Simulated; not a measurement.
Band gap (eV) of 21 crystals, most of them layered (trigonal Se, TlS, TlGaTe₂ and TlInSe₂ are built of chains, and SnPS₃, SnPSe₃ and Tl₄HgI₆ aren't layered either), computed with HSE06 (plane waves, PAW) and with PBE0 (plane waves, PAW). The set holds measured phases with no doubt noted on the run or the magnetic state but for the caveats below. 32 more of the class have both values but aren't in it, for one of these reasons: built or high-temperature cells, doubts on the run or the magnetic state, unlike cells, values of zero, database compounds that came out metallic. Solids without a value at one level (not run, failed, or a magnetic order lost), or held back for tests, aren't counted.

All rows, in order of the shift (worked out from unrounded values):

| solid | HSE06 | PBE0 | shift (eV) |
|---|---|---|---|
| tetradymite Bi₂Te₃ | 0.64 | 1.13 | +0.49 |
| tetradymite Bi₂Se₃ | 0.65 | 1.17 | +0.52 |
| TlGaTe₂ (I4/mcm, No. 140) | 0.83 | 1.39 | +0.56 |
| black phosphorus | 0.13 | 0.73 | +0.60 |
| TlInSe₂ (I4/mcm, No. 140) | 1.12 | 1.73 | +0.61 |
| SnPSe₃ (P2₁/c, No. 14) | 1.77 | 2.38 | +0.61 |
| TlS (I4/mcm, No. 140) | 0.86 | 1.49 | +0.62 |
| litharge SnO | 0.42 | 1.05 | +0.63 |
| 1T (CdI2-type) PbI₂ | 2.92 | 3.56 | +0.64 |
| 1T (CdI2-type) ZrSe₂ | 0.88 | 1.52 | +0.64 |
| 1T (CdI2-type) SnSe₂ | 1.17 | 1.81 | +0.64 |
| trigonal Se | 1.78 | 2.42 | +0.64 |
| 2H MoTe₂ | 1.11 | 1.75 | +0.64 |
| SnPS₃ (Pc, No. 7) | 2.39 | 3.04 | +0.65 |
| Tl₄HgI₆ (P4/mnc, No. 128) | 2.05 | 2.71 | +0.65 |
| litharge PbO | 1.86 | 2.52 | +0.65 |
| 1T (CdI2-type) CdI₂ | 3.31 | 3.99 | +0.68 |
| 1T (CdI2-type) HfS₂ | 1.85 | 2.53 | +0.69 |
| 1T (CdI2-type) SnS₂ | 2.25 | 2.94 | +0.69 |
| 1T (CdI2-type) MgI₂ | 4.45 | 5.15 | +0.70 |
| hexagonal BN | 5.54 | 6.29 | +0.75 |

The shift from HSE06 to PBE0 has a median of +0.64 eV, and eight in ten lie between +0.56 eV and +0.69 eV; PBE0 is the larger in 21 of 21.

The program's runs of these crystals have no spin polarisation.

Density-functional gaps are differences of (generalised) Kohn–Sham levels.

Spin–orbit coupling is included only where a level's name says +SOC; with heavier elements it mostly lowers gaps and can invert bands. Cells: both levels at the measured cell, with the atoms at published positions in some crystals (Bi₂Te₃, Bi₂Se₃, PbO, PbI₂ and TlGaTe₂ among them) and relaxed with PBEsol in others (such as SnSe₂ and HfS₂). The program's density-functional and Hartree–Fock values are scalar-relativistic unless marked +SOC, with PAW data made under PBE.
